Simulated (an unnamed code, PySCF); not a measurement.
Stretching the C1–N2 bond in CHN (SMILES C#N) (multiplicity 1 held, fragments rigid). Energies count from the point at 1.146 Å.
Geometry at that point (charge 0, multiplicity 1):
```xyz
3

C      0.000     0.000    -0.497
N      0.000     0.000     0.649
H      0.000     0.000    -1.564
```

U- levels take the lowest unrestricted solution at each point, which mixes spins at long bonds. Active spaces are followed from a long bond inwards. Levels need not reach the same state.

Frozen-core correlation. Rows in 3-21G carry no dispersion term and start afresh at each structure.

Run with the unnamed code (Gaussian orbitals); PySCF for 3-21G rows. Each number belongs to the level named beside it.

Energies in kcal/mol.

| R (Å) | R-HF/3-21G | U-B3LYP/cc-pVTZ | U-wB97X-V/cc-pVTZ | FIC-MRCISD+Q on CASSCF(6,6)/cc-pVTZ |
|---|---|---|---|---|
| 0.917 | 135.8 | 129.2 | 131.4 | 139.1 |
| 1.032 | 24.0 | 24.6 | 25.1 | 29.3 |
| 1.146 | 0.0 | 0.0 | 0.0 | 0.0 |
| 1.261 | 20.2 | 14.9 | ? | 10.3 |
| 1.375 | 60.3 | 47.8 | 50.3 | 38.2 |
| 1.547 | 131.0 | 105.5 | 110.8 | 88.8 |
| 1.719 | 198.0 | 150.4 | 156.6 | 135.2 |
| 2.006 | 276.7 | 200.1 | ? | 190.4 |
| 2.292 | 318.9 | 227.5 | 231.6 | 218.6 |
| 2.636 | 348.9 | 241.2 | ? | 230.3 |
| 3.095 | 372.5 | 246.9 | 247.9 | 234.0 |
| 3.668 | 388.7 | 248.6 | 249.4 | 234.9 |

Task: Complete the blanks.

Result: 
- 2.006, U-wB97X-V/cc-pVTZ: 206.6
- 2.636, U-wB97X-V/cc-pVTZ: 243.1
- 1.261, U-wB97X-V/cc-pVTZ: 15.7

Doubts at one or more of the structures used: a restricted determinant that unrestricted orbitals would lower (R-HF/3-21G); a spin-contaminated determinant (U-B3LYP/cc-pVTZ, U-wB97X-V/cc-pVTZ).

The unnamed code is a first-principles code.
